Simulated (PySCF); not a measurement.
C₅H₁₀S.
Numbering: `[CH3:1][CH2:2][S:3][CH:4]1[CH2:5][CH2:6]1` (hydrogens: H7, H8, H9 on C1; H10, H11 on C2; H12 on C4; H13, H14 on C5; H15, H16 on C6)

Cartesian coordinates in Å at the GFN2-xTB level; atoms count from 1:
```xyz
16
C5H10S angstrom
C      2.4402   -0.4364   -0.2306
C      1.4657   -0.0828    0.8769
S      0.3411    1.2809    0.4043
C     -0.8810    0.3401   -0.5173
C     -1.9414   -0.3974    0.2410
C     -2.2904    0.8386   -0.5277
H      3.0527    0.4265   -0.4821
H      3.0920   -1.2467    0.0913
H      1.9109   -0.7558   -1.1259
H      1.9939    0.2736    1.7604
H      0.8389   -0.9315    1.1503
H     -0.4795   -0.0949   -1.4227
H     -2.2662   -1.3564   -0.1350
H     -1.9258   -0.3289    1.3185
H     -2.5049    1.7364    0.0307
H     -2.8540    0.7439   -1.4436
```

A PySCF run (density fitting, gas phase, GFN2-xTB geometry) gave HOMO -6.25 eV, LUMO 0.95 eV, dipole 1.78 D and E = -594.388 Eh.

**Question.** Which of these levels was it?
A. PBE0/6-311G**
B. BHandHLYP/3-21G
C. BHandHLYP/6-311G**

**Answer.** A. It is PBE0/6-311G**. All candidates on this geometry:

| level and settings | kind | basis functions | SCF cycles | E (Eh) | HOMO (eV) | LUMO (eV) | dipole (D) |
| --- | --- | --- | --- | --- | --- | --- | --- |
| PBE0/6-311G** | global hybrid | 176 | 12 | -594.3876 | -6.25 | 0.95 | 1.78 |
| BHandHLYP/6-311G**, grid level 3 | global hybrid | 176 | 12 | -594.6329 | -7.34 | 1.82 | 1.79 |
| BHandHLYP/3-21G | global hybrid | 78 | 11 | -591.5196 | -7.25 | 2.97 | 1.89 |

The nearest other candidate, by the summed differences of HOMO and LUMO, is BHandHLYP/6-311G**: its HOMO differs by -1.09 eV and its LUMO by +0.87 eV. Cycle counts include a coarse-grid stage where the run had one. All basis functions are spherical, in the Pople sets too.

Wall times with 16 atoms in the input: BHandHLYP/3-21G NMR shielding, 13 s; PBE0/6-311G** NMR shielding, 33 s; BHandHLYP/6-311G** indirect spin-spin coupling, 60 s. They ran on one thread of Intel Xeon at 2.7 GHz. Each time covers all that its run computed. The hosts were shared, so the times are rough.
